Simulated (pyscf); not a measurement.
# Cycloaddition: H₂C=NH (SMILES C=N) + HC≡CH (SMILES C#C) -> C₃H₅N (SMILES [CH]C1CN1) [singlet]

Gas phase, singlet surface, charge 0. Bonds broken: none. Bonds formed: C1–C6, N2–C6. Optimised with ωB97X-D3(BJ)/def2-SVP in PySCF. MP2 and CC: frozen core, UHF for open shells. ΔMP2 is the change of the MP2 total energy from the triple- to the quadruple-zeta basis.

Transition state (Å):

```xyz
9

C     -1.4032    -0.4787    -0.2811
N     -1.5796     0.4640     0.6346
H     -0.7649    -1.3637    -0.1420
H     -2.1563    -0.5816    -1.0737
H     -0.8980     0.3502     1.3909
C     -0.4424     0.9409    -0.8466
C      0.8447     0.7298    -0.7969
H     -1.1371     1.5674    -1.4019
H      1.3113     0.1213    -0.0129
```

One imaginary mode, 747i cm⁻¹; descent along it reached the two sides named, in the forms told below.

| bond | change | reactant side (Å) | saddle | product side |
|---|---|---|---|---|
| C1–C6 | forms | 3.6 | 1.805 | 1.539 |
| N2–C6 | forms | 3.1 | 1.927 | 1.479 |

Electronic energies relative to the separated reactants (kcal/mol):

```csv
level,barrier,reaction energy,reverse barrier
ωB97X-D3(BJ)/def2-TZVP,49.7,+32.5,17.1
PBE/def2-TZVP,39.3,+32.3,7.0
r²SCAN/def2-TZVP,40.6,+32.1,8.5
B3LYP-D3(BJ)/def2-TZVP,47.0,+38.6,8.5
PBE0-D3(BJ)/def2-TZVP,42.4,+28.5,13.9
M06-2X/def2-TZVP,50.3,+34.9,15.4
ωB97M-D3(BJ)/def2-TZVP,50.3,+36.2,14.1
HF/def2-TZVP,65.9,+41.7,24.2
MP2/def2-QZVPP,52.5,+41.1,11.4
CCSD/def2-TZVPP,55.1,+40.3,14.8
CCSD(T)/def2-TZVPP,50.2,+40.0,10.3
CCSD(T)/def2-TZVPP + ΔMP2(QZVPP),50.0,+39.9,10.1
```

With CCSD(T)/def2-TZVPP + ΔMP2(QZVPP) energies and thermal terms (ideal gas, 1 atm, RRHO with modes under 100 cm⁻¹ raised to 100, one conformer, R ln 2 for chiral ones without a mode under 150 cm⁻¹), in kcal/mol:

```tsv
T (K)	ΔH‡	ΔG‡	ΔH	ΔG
298	50.2	60.2	+42.0	+52.5
600	50.1	70.4	+41.8	+63.3
900	50.3	80.5	+42.3	+74.0
1200	50.6	90.5	+43.1	+84.4
```

On the reactant side the descent ends in a complex (not fully relaxed), 4.1 kcal/mol under the separated species and 53.7 kcal/mol under the saddle at ωB97X-D3(BJ)/def2-TZVP. On the product side the descent ends in a point that may be a rotor saddle (no frequency run), 2.6 kcal/mol over the lowest minimum found and 14.6 kcal/mol under the saddle at ωB97X-D3(BJ)/def2-TZVP. cyclic C₃H₅N (SMILES [CH]C1CN1) [singlet] lies 104.1 kcal/mol over its isomer H₃C–CH₂–C≡N (electronic energy, ωB97M-D3(BJ)/def2-TZVP). One saddle was located; it need not be the lowest between these sides. The CCSD(T) − MP2 part came from the unnamed code, without density fitting, on the same reference.
